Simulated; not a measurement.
in.yaml

```yaml
crystal:
  periodic: [false, false, false]
  atoms:
    - {symbol: Ta, position_ang: [0.000000, 0.000000, 0.000000]}
    - {symbol: Si, position_ang: [0.000000, 0.000000, 2.341200]}
basis:
  gaussian: {orbitals: def2-SVP}
magnetization: {spin_polarized: false, initial_magnetization: 3}
correlation: {method: full_ci, electrons: outside_noble_gas}
accuracy: high
```

```sh
$ dft run in.yaml --threads 1 --pin off --events-out ev --progress --plain --max-ram 2393MiB
```

**Question.** How does this run end?

**Answer.** Refused. The input was made wrong on purpose (a method name that the input doesn't accept), so the run isn't a sound calculation of what was asked.
```
Error: YAML parse error: error: line 9 column 23: unknown variant `full_ci`, expected one of mp2, rpa, ccsd, ccsd_t, bccd, bccd_t, ccsdt, ccsdt_q, ccsdt_q_b, ccsdtq, fci, sc_nevpt2, fic_nevpt4_sd, fic_mrcisd_q, fic_mrcisd_q_relaxed
  --> <input>:9:23
   |
 7 |   gaussian: {orbitals: def2-SVP}
 8 | magnetization: {spin_polarized: false, initial_magnetization: 3}
 9 | correlation: {method: full_ci, electrons: outside_noble_gas}
   |                       ^ unknown variant `full_ci`, expected one of mp2, rpa, ccsd, ccsd_t, bccd, bccd_t, ccsdt, ccsdt_q, ccsdt_q_b, ccsdtq, fci, sc_nevpt2, fic_nevpt4_sd, fic_mrcisd_q, fic_mrcisd_q_relaxed
10 | accuracy: high
   |
```

Cost: the CCSD(T)/def2-SVP run behind this (2 atoms in its input) lasted 0.03 s of wall time on one thread of Arm Neoverse V1. The host was shared, and the program was a development build.
